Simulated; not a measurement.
Input (PBE0/def2-TZVPD):

Input:
```yaml
crystal:
  periodic: [false, false, false]
  atoms:
    - {symbol: C, position_ang: [-0.00010414, 0.00182433, 0.37345697]}
    - {symbol: H, position_ang: [-0.00040982, 0.00717911, 1.46962680]}
    - {symbol: C, position_ang: [0.00527279, 1.45451781, -0.10275072]}
    - {symbol: H, position_ang: [0.00576684, 1.50170122, -1.19558193]}
    - {symbol: H, position_ang: [-0.87616957, 1.99250991, 0.25267727]}
    - {symbol: H, position_ang: [0.89035934, 1.98614304, 0.25320099]}
    - {symbol: C, position_ang: [1.25747259, -0.73250124, -0.09171798]}
    - {symbol: H, position_ang: [1.30316732, -0.76426270, -1.18415093]}
    - {symbol: H, position_ang: [2.16244952, -0.23561540, 0.26440899]}
    - {symbol: H, position_ang: [1.27366904, -1.76227269, 0.27161884]}
    - {symbol: C, position_ang: [-1.26266536, -0.72341823, -0.09246512]}
    - {symbol: H, position_ang: [-1.30794011, -0.75485182, -1.18492504]}
    - {symbol: H, position_ang: [-1.28649968, -1.75304541, 0.27085983]}
    - {symbol: H, position_ang: [-2.16424811, -0.22002124, 0.26312626]}
basis:
  gaussian:
    orbitals: def2-TZVPD
hamiltonian:
  xc: {name: PBE0}
total_charge: 1
magnetization: {spin_polarized: true, initial_magnetization: 1}
```

Output:

```
Functional definition: PBE0
integrals: 0.13 GiB planned
1206 factors; their error is unknown
mean field: 1.73 GiB planned
mean field evaluation 1: about -4281.4542 eV, gradient 5.7e1 eV
mean field evaluation 2: about -4273.5776 eV, gradient 6.7e1 eV
mean field evaluation 4: about -4296.4869 eV, gradient 5.9e0 eV
mean field evaluation 8: about -4296.6526 eV, gradient 2.7e-1 eV
mean field evaluation 16: about -4296.6178 eV, gradient 1.1e-3 eV
mean field evaluation 32: about -4296.6242 eV, gradient 1.8e-5 eV
mean field evaluation 64: about -4296.4747 eV, gradient 4.0e0 eV
mean field -4296.62418603 eV, -157.8980264803 hartree, gradient 2.4e-6 eV, S^2 0.753338; 10 other end points of the search recorded, 0 dependent functions left out
reference -4296.62421653 eV, -157.8980276009 hartree; 17, 16 occupied and 221, 222 virtual orbitals, 1206 factors
Total energy: -4296.62421653 eV, -157.8980276009 hartree
```

This state (charge 1, doublet) is run at the relaxed geometry of the species with charge 0 and multiplicity 1.
